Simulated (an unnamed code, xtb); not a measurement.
C4H4: 6 structures ranked

6 gas-phase structures of C4H4, found in a search over its isomers (lower ones may exist). Each was relaxed with GFN2-xTB:

A. `C=C=C=C`, a singlet
B. `C1=CC=C1`, a singlet
C. `[C]1C=CC1`, a singlet
D. `C=C1C=C1`, a singlet
E. a triplet given by its coordinates
F. `C#CC=C`, a singlet

E (Å):

```yaml
atoms:
  - { symbol: C, position_ang: [-0.6589, -2.0413, -1.6210] }
  - { symbol: C, position_ang: [-0.3563, -0.8425, -1.3796] }
  - { symbol: C, position_ang: [-0.0672, 0.3653, -1.1405] }
  - { symbol: C, position_ang: [0.2516, 1.7436, -0.9116] }
  - { symbol: H, position_ang: [-0.8602, -3.0565, -1.7750] }
  - { symbol: H, position_ang: [-0.5002, 2.2140, -0.2700] }
  - { symbol: H, position_ang: [1.2258, 1.8407, -0.4221] }
  - { symbol: H, position_ang: [0.2878, 2.2955, -1.8562] }
```

Close contacts (Å): C1–C2 1.26, C2–C3 1.26, C3–C4 1.43, C1–H5 1.05, C4–H6 1.09, C4–H7 1.09, C4–H8 1.09.

Estimate their order in r2SCAN-D4/def2-SVP energy at these geometries, lowest first.

Calculated order at r2SCAN-D4/def2-SVP: F (0.0), A (5.2), D (67.6), B (146.9), E (156.4), C (162.2) kJ/mol.

Energies above the lowest of each column, in kJ/mol; the last columns are at B3LYP-D3(BJ)/def2-SVP geometries and were run for some of them only (a dash: not run or not comparable):

```tsv
structure	GFN2-xTB	HF/STO-3G	r2SCAN-D4/def2-SVP	B3LYP-D3(BJ)/def2-SVP	CCSD(T)/def2-TZVP
F	0.0	0.0	0.0	0.0	0.0
A	23.4	74.1	5.2	12.4	34.3
D	80.0	108.0	67.6	81.3	101.4
B	117.3	144.0	146.9	–	–
E	–	33.7	156.4	–	–
C	160.8	205.8	162.2	–	–
```

Every level run on F puts it lowest or level with the lowest. Frequencies (B3LYP-D3(BJ)/def2-SVP) were run for A, D, F alone. GFN2-xTB has no spin polarisation and isn't compared across spin states. Open shells are spin-unrestricted, some with notable spin contamination.

Over these structures GFN2-xTB departs from r2SCAN-D4/def2-SVP by 12.3 kJ/mol on average once a common shift is removed. The r2SCAN-D4/def2-SVP energy: about 3.6 s on a shared host (unnamed code).

Hardware for the timed runs behind this: one thread of AMD EPYC (Zen 3). The machines were shared, and the unnamed code was a development build.
